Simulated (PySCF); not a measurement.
Species: C3H7N.
SMILES with atom numbers: `[CH2:1]=[CH:2][CH2:3][NH2:4]` (hydrogens: H5, H6 on C1; H7 on C2; H8, H9 on C3; H10, H11 on N4)

Torsions of this conformer, `[CH2:1]=[CH:2][CH2:3][NH2:4]`: C1–C2–C3–N4 -126°, H–N4–C3–C2 -175°, H–N4–C3–C2 66°.

The closed-shell ground state was solved at several levels (PySCF, density fitting, gas phase, non-relativistic). One conformer (not necessarily the lowest) at the PBE0-D3(BJ)/def2-TZVP geometry, without solvent, vibrations or thermal averaging.

```tsv
level	basis functions	total energy (Eh)	HOMO (eV)	LUMO (eV)	gap (eV)	dipole (D)
KT3/pcSseg-2	242	-176.0602	-5.68	-0.86	4.82	1.19
B97-2/pcSseg-2	242	-173.2569	-6.74	0.09	6.83	1.27
wB97X-D/pcSseg-2	242	-173.2624	-8.92	1.92	10.84	1.31
```

(1) Estimate the row for PBE0/pcSseg-2, a basis of 242 functions; the other rows only guide the guess.

(2) Over all these levels, which gives the widest orbital gap and which the narrowest?

(3) In the pcSseg-2 basis, how does the gap go with the fixed share of exact exchange?

(4) How far do the dipole and the HOMO energy spread over the levels?

Answers

(1) Total energy -173.1074 Eh, HOMO -7.00 eV, LUMO 0.12 eV, gap 7.12 eV, dipole 1.28 D.

(2) wB97X-D/pcSseg-2 (range-separated hybrid) has the widest, 10.84 eV, and KT3/pcSseg-2 (GGA) the narrowest, 4.82 eV. From the narrowest to the widest the HOMO moves by -3.24 eV and the LUMO by +2.78 eV.

(3) KT3 (0 %) 4.82 eV; B97-2 (21 %) 6.83 eV; PBE0 (25 %) 7.12 eV. Each rise in the share widens the gap here.

(4) The dipole runs from 1.19 to 1.31 D (mean 1.26 D) and the HOMO from -8.92 to -5.68 eV.

wB97X-D is run here without its empirical dispersion term; that term would change no orbital, density or response property at a fixed geometry.

Wall times with 11 atoms in the input: B97-2/pcSseg-2 NMR shielding, 31 s; wB97X-D/pcSseg-2 NMR shielding, 41 s; PBE0/pcSseg-2 NMR shielding, 41 s; KT3/pcSseg-2 NMR shielding, 43 s. They ran on one thread of Arm Neoverse N1. This isn't a like-for-like benchmark. The hosts were shared, so the times are rough.
